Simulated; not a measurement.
The multiplicity was assumed; other spin states weren't computed. The geometry has S6 symmetry (within 0.05 Å) and had no frequency check at the DFT level, so a distortion to lower symmetry isn't ruled out.

Cartesian coordinates (Å):
```xyz
19

Co     0.0000    -0.0001     0.0000
O      2.0838    -0.0155    -0.0867
H      2.6836     0.7413    -0.1844
H      2.6430    -0.7872     0.0973
O     -0.0979     2.0832    -0.0302
H     -0.1963     2.6879     0.7226
H      0.0820     2.6378    -0.8061
O     -0.0251    -0.0825     2.0839
H      0.7294    -0.1736     2.6876
H     -0.8008     0.0973     2.6390
O     -2.0838     0.0156     0.0868
H     -2.6427     0.7875    -0.0972
H     -2.6839    -0.7411     0.1838
O      0.0978    -2.0833     0.0302
H     -0.0820    -2.6378     0.8063
H      0.1968    -2.6881    -0.7224
O      0.0251     0.0825    -2.0839
H      0.8005    -0.0974    -2.6392
H     -0.7297     0.1734    -2.6874
```
Charge +2, spin multiplicity 4.

Problem. What highest occupied spin orbital, charge on the central atom (Mulliken) and total energy does PBE0-D3(BJ)/def2-TZVP // r2SCAN-D4/def2-SVP give?

Solution. 
```yaml
highest_occupied_spin_orbital: -16.11 eV
charge on the central atom (Mulliken): 0.92 e
total_energy: -1840.4085 Ha
```
